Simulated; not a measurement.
Input file:

```yaml
crystal:
  periodic: [false, false, false]
  atoms:
    - {symbol: S, position_ang: [0.000000, -0.250020, 1.750402]}
    - {symbol: P, position_ang: [0.000000, 0.517658, 0.000000]}
    - {symbol: S, position_ang: [0.000000, -0.250020, -1.750402]}
basis:
  gaussian: {orbitals: STO-3G}
magnetization: {spin_polarized: false, initial_magnetization: 1}
correlation: {method: fic_mrcisd_q_relaxed, electrons: outside_noble_gas, active_space: {window: {electrons: 7, orbitals: 4}}}
```

```sh
$ dft run in.yaml --threads 1 --pin off --events-out ev --progress --plain --max-ram 2393MiB
```

Log:

```
283 factors; integrals over basis functions are off by at most 9.1e-6 eV
mean field evaluation 1: about -30559.8742 eV, gradient 2.7e1 eV
mean field evaluation 2: about -30559.9006 eV, gradient 2.7e1 eV
mean field evaluation 4: about -30563.1782 eV, gradient 6.5e-1 eV
mean field evaluation 8: about -30563.1861 eV, gradient 8.8e-3 eV
mean field evaluation 16: about -30563.1861 eV, gradient 2.8e-5 eV
mean field evaluation 32: about -30563.1091 eV, gradient 2.0e0 eV
mean field evaluation 64: about -30557.2596 eV, gradient 6.8e0 eV
mean field evaluation 96: about -30561.8365 eV, gradient 8.5e-1 eV
mean field -30563.37556384 eV, -1123.1833353711 hartree, gradient 9.9e-6 eV, S^2 0.750000; 13 other end points of the search recorded, 0 dependent functions left out
mean field evaluation 128: about -30563.1535 eV, gradient 4.9e-2 eV
reference -30563.18607344 eV, -1123.1763717272 hartree; 24, 23 occupied and 3, 4 virtual orbitals, 283 factors
state -30563.37556384 eV, -1123.1833353711 hartree
contracted CI cycle   1: correlation 0.00000000 eV, 0.0000000000 hartree, residual 1.01e1 eV
contracted CI cycle   2: correlation -2.79575100 eV, -0.1027419541 hartree, residual 2.37e0 eV
contracted CI cycle   3: correlation -3.08065401 eV, -0.1132119468 hartree, residual 1.50e0 eV
contracted CI cycle   4: correlation -3.17509540 eV, -0.1166826038 hartree, residual 7.45e-1 eV
contracted CI cycle   5: correlation -3.19862505 eV, -0.1175473023 hartree, residual 3.07e-1 eV
contracted CI cycle   6: correlation -3.20210220 eV, -0.1176750853 hartree, residual 1.40e-1 eV
contracted CI cycle   7: correlation -3.20299444 eV, -0.1177078746 hartree, residual 7.22e-2 eV
contracted CI cycle   8: correlation -3.20323188 eV, -0.1177166005 hartree, residual 3.70e-2 eV
contracted CI cycle   9: correlation -3.20328510 eV, -0.1177185560 hartree, residual 1.71e-2 eV
contracted CI cycle  10: correlation -3.20329592 eV, -0.1177189539 hartree, residual 9.68e-3 eV
contracted CI cycle  11: correlation -3.20329956 eV, -0.1177190877 hartree, residual 4.06e-3 eV
contracted CI cycle  12: correlation -3.20330020 eV, -0.1177191111 hartree, residual 1.70e-3 eV
contracted CI cycle  13: correlation -3.20330031 eV, -0.1177191150 hartree, residual 7.34e-4 eV
state -30563.37556384 eV, -1123.1833353711 hartree; corrected -30567.06894199 eV, -1123.3190645146 hartree
WARN: 3 active orbitals are nearly empty or full. The corrections depend on them more than the energy does, and are more stable in an active space without them
Total energy: -30567.06894199 eV, -1123.3190645146 hartree
```

Ran on 1 thread of Arm Neoverse V1, shared host: 3.4 s wall, 0.09 GiB peak host memory.
